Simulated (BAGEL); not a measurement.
**PNH4 (SMILES N=[PH3]) at HF/STO-3G (density fitting with qzvpp-jkfit)**

What is the vertical singlet–triplet gap of PNH4 at HF/STO-3G (density fitting with qzvpp-jkfit)? 

The results are computed with BAGEL 1.2.2.

## 1. The system as given

PNH4 has 6 atoms, charge 0, and is taken as a singlet. As SMILES, `N=[PH3]`. The shape is that of a GFN2-xTB optimisation.

Bond lengths: N1–P2 1.541 Å, N1–H3 1.008 Å, P2–H4 1.400 Å, P2–H5 1.400 Å, P2–H6 1.376 Å. Angles: N1–P2–H4 122.7°, N1–P2–H5 122.7°, N1–P2–H6 107.3°, P2–N1–H3 115.5°, H4–P2–H5 97.9°, H4–P2–H6 101.3°, H5–P2–H6 101.2°.

## 2. The energy at HF/STO-3G (density fitting with qzvpp-jkfit)

Input file input.json:

```json
{ "bagel": [

{
  "title": "molecule",
  "basis": "sto-3g",
  "df_basis": "qzvpp-jkfit",
  "angstrom": "true",
  "geometry": [
    { "atom": "N", "xyz": [    0.614450,   -0.712610,    0.868100 ] },
    { "atom": "P", "xyz": [   -0.156770,    0.225050,   -0.081540 ] },
    { "atom": "H", "xyz": [    1.035260,   -1.519270,    0.433750 ] },
    { "atom": "H", "xyz": [   -1.299680,   -0.179570,   -0.781270 ] },
    { "atom": "H", "xyz": [    0.465280,    0.930830,   -1.118320 ] },
    { "atom": "H", "xyz": [   -0.658550,    1.255570,    0.679280 ] }
  ]
},
{ "title": "hf" },
{ "title": "print", "file": "orbitals.molden", "orbitals": "true" }

]}
```

Run with:

```console
BAGEL_NUM_THREADS=1 BAGEL input.json > input.out
```

What it wrote:

```text
* using 1 threads per process

  ===============================================================
  ===============================================================

  *** Geometry ***

  { "atom" : "N", "xyz" : [      1.161142,     -1.346638,      1.640471 ] },
  { "atom" : "P", "xyz" : [     -0.296252,      0.425283,     -0.154088 ] },
  { "atom" : "H", "xyz" : [      1.956358,     -2.871004,      0.819669 ] },
  { "atom" : "H", "xyz" : [     -2.456039,     -0.339338,     -1.476386 ] },
  { "atom" : "H", "xyz" : [      0.879252,      1.759014,     -2.113319 ] },
  { "atom" : "H", "xyz" : [     -1.244479,      2.372683,      1.283653 ] },

  Number of auxiliary basis functions:      277

  Since a DF basis is specified, we compute 2- and 3-index integrals:
    o Being stored without compression. Storage requirement is 0.001 GB

  Number of basis functions:       18
  Number of electrons      :       26

    * METHOD: MOLECULE                             0.04

  *** RHF ***

  === Nuclear Repulsion ===
    66.1910095318

      * DIIS with orbital gradients will be used.

  === RHF iteration (sto-3g) ===
      0       -392.70596987          0.02736296           0.00
      1       -392.78226294          0.01228059           0.00
      2       -392.80178698          0.00152784           0.00
      3       -392.80239082          0.00034432           0.00
      4       -392.80244238          0.00008140           0.00
      5       -392.80244563          0.00001977           0.00
      6       -392.80244579          0.00000409           0.00
      7       -392.80244580          0.00000054           0.00
      8       -392.80244580          0.00000015           0.00
      9       -392.80244580          0.00000004           0.00
     10       -392.80244580          0.00000001           0.00
    * SCF iteration converged.

    * Permanent dipole moment:
           (    0.643993,    -0.656969,     1.195430) a.u.

    * METHOD: HF                                   0.06

    * METHOD: PRINT                                0.00

  ===============================================================
```

It took 0.26 s on 1 thread of Arm Neoverse V2, shared host.

## 3. The triplet at the same level

Input file calc.json:

```json
{ "bagel": [

{
  "title": "molecule",
  "basis": "sto-3g",
  "df_basis": "qzvpp-jkfit",
  "angstrom": true,
  "geometry": [
    { "atom": "N", "xyz": [    0.614450,   -0.712610,    0.868100 ] },
    { "atom": "P", "xyz": [   -0.156770,    0.225050,   -0.081540 ] },
    { "atom": "H", "xyz": [    1.035260,   -1.519270,    0.433750 ] },
    { "atom": "H", "xyz": [   -1.299680,   -0.179570,   -0.781270 ] },
    { "atom": "H", "xyz": [    0.465280,    0.930830,   -1.118320 ] },
    { "atom": "H", "xyz": [   -0.658550,    1.255570,    0.679280 ] }
  ]
},
{
  "title": "uhf",
  "nopen": 2
},
{
  "title": "print",
  "file": "orbitals.molden",
  "orbitals": true
}

]}
```

Run with:

```console
BAGEL_NUM_THREADS=1 BAGEL calc.json > calc.out
```

What it wrote:

```text
* using 1 threads per process

  ===============================================================
  ===============================================================

  *** Geometry ***

  { "atom" : "N", "xyz" : [      1.161142,     -1.346638,      1.640471 ] },
  { "atom" : "P", "xyz" : [     -0.296252,      0.425283,     -0.154088 ] },
  { "atom" : "H", "xyz" : [      1.956358,     -2.871004,      0.819669 ] },
  { "atom" : "H", "xyz" : [     -2.456039,     -0.339338,     -1.476386 ] },
  { "atom" : "H", "xyz" : [      0.879252,      1.759014,     -2.113319 ] },
  { "atom" : "H", "xyz" : [     -1.244479,      2.372683,      1.283653 ] },

  Number of auxiliary basis functions:      277

  Since a DF basis is specified, we compute 2- and 3-index integrals:
    o Being stored without compression. Storage requirement is 0.001 GB

  Number of basis functions:       18
  Number of electrons      :       26

    * METHOD: MOLECULE                             0.04

  *** Open-shell HF ***

  === Nuclear Repulsion ===
    66.1910095318

      * DIIS with orbital gradients will be used.

  === UHF iteration (sto-3g) ===
      0       -392.53433752          0.02703655           0.00
      1       -392.57312159          0.00633284           0.00
      2       -392.57927472          0.00251166           0.00
      3       -392.58053238          0.00088351           0.00
      4       -392.58102018          0.00036817           0.00
      5       -392.58115154          0.00015804           0.00
      6       -392.58117999          0.00007242           0.00
      7       -392.58118884          0.00002386           0.00
      8       -392.58119040          0.00000685           0.01
      9       -392.58119052          0.00000327           0.01
     10       -392.58119055          0.00000224           0.01
     11       -392.58119055          0.00000193           0.01
     12       -392.58119056          0.00000166           0.01
     13       -392.58119056          0.00000146           0.01
     14       -392.58119057          0.00000077           0.01
     15       -392.58119057          0.00000050           0.01
     16       -392.58119057          0.00000027           0.01
     17       -392.58119057          0.00000019           0.01
     18       -392.58119057          0.00000012           0.01
     19       -392.58119057          0.00000007           0.01
     20       -392.58119057          0.00000004           0.01
     21       -392.58119057          0.00000001           0.00
    * SCF iteration converged.

    * S^2 (UHF) is 2.0512

    * Permanent dipole moment:
           (    0.147178,    -0.162742,     0.196187) a.u.

    * METHOD: UHF                                  0.15

    * METHOD: PRINT                                0.00

  ===============================================================
```

Wall time 0.34 s (1 thread of Arm Neoverse V2, shared host).

## 4. Summary of results

At HF/STO-3G (density fitting with qzvpp-jkfit):

```
                                        quantity          value
                           singlet: total energy  -392.80245 Eh
                          singlet: dipole moment         3.83 D
                            singlet: HOMO energy       -5.75 eV
                            singlet: LUMO energy       12.12 eV
                          singlet: HOMO–LUMO gap       17.87 eV
                           triplet: total energy  -392.58119 Eh
                          triplet: dipole moment         0.75 D
                                   triplet: ⟨S²⟩          2.051
vertical energy of the triplet above the singlet       6.021 eV
```

**Reading.** At this shape the triplet lies 6.02 eV (139 kcal/mol) above the singlet. In a minimal basis such a difference can be off by several eV, whatever the method.
